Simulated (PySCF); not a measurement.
These 3 structures share the formula C2H3Cl2 (doublet state). Method: PBE0-D3(BJ)/def2-SVP geometry optimisation, gas phase (PySCF). Energies are electronic, without zero-point or thermal terms, for one conformer each. No frequencies were run at this level. Point groups hold within 0.08 Å. The open-shell SCF solutions weren't tested for stability.

Task: Order them by energy at this level, lowest first, and give relative energies in kcal/mol.
A. `C[C](Cl)Cl` [radical]
B. `[CH2:1][CH:2]([Cl:3])[Cl:4]` (doublet state) with H–C1–C2–Cl3 77° and -90°
C. `[Cl:1][CH:2][CH2:3][Cl:4]` (doublet state) with Cl1–C2–C3–Cl4 -81°

Result: A (0.0), C (3.5), B (10.3).

Neighbours under 5.0 kcal/mol apart (C[C](Cl)Cl and Cl[CH]CCl) can change places with a better method, another conformer or zero-point energy.

```tsv
SMILES	E (Eh)	E rel (kcal/mol)	dipole (D)	point group	A, B, C (MHz)	⟨S²⟩
C[C](Cl)Cl	-997.62625	0.0	1.51	Cs	6596, 3310, 2249	0.754
Cl[CH]CCl	-997.62061	3.5	1.81	–	12593, 2021, 1845	0.755
[CH2]C(Cl)Cl	-997.60987	10.3	1.88	–	6899, 3190, 2316	0.755
```

Task: How do the relative energies change in single points at B3LYP/IGLO-III on C Cl, pcH-1 on H (no added dispersion term) on the same geometries?

Result: 
```tsv
SMILES	PBE0-D3(BJ)/def2-SVP (kcal/mol)	B3LYP/IGLO-III on C Cl, pcH-1 on H (kcal/mol)	shift
C[C](Cl)Cl	0.0	0.0	0.0
Cl[CH]CCl	3.5	1.8	-1.7
[CH2]C(Cl)Cl	10.3	8.4	-1.9
```

Each column counts from its own lowest isomer. The order is unchanged; the largest shift is 1.9 kcal/mol.

Task: As an exercise, what shares would exp(−E/RT) give at 2000 K from these electronic energies alone (no entropy, no degeneracies)?

Result: RT = 3.974 kcal/mol: C[C](Cl)Cl 67.3 %, Cl[CH]CCl 27.6 %, [CH2]C(Cl)Cl 5.1 %.

Run times: 6 timed runs behind this (inputs of 7 atoms) took 13 to 29 s of wall time each (median 19 s), on one thread (processor not recorded).
